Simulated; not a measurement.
Voigt–Reuss–Hill shear modulus of 3C-SiC at several levels of theory

No measured value is used here.

```csv
level (code),value (GPa),cell (Å³/atom)
LDA,[?],10.14
PBE,186,10.50
PBEsol,187,10.34
r²SCAN,203,10.33
HSE06,202,10.28
```

**Question.** What belongs in the gaps?

**Answer.** 
- LDA, value (GPa): 194

Each level is taken at its own relaxed cell. Cutoffs and k meshes differ between the levels. The program's density-functional and Hartree–Fock values are scalar-relativistic unless marked +SOC, with PAW data made under PBE.
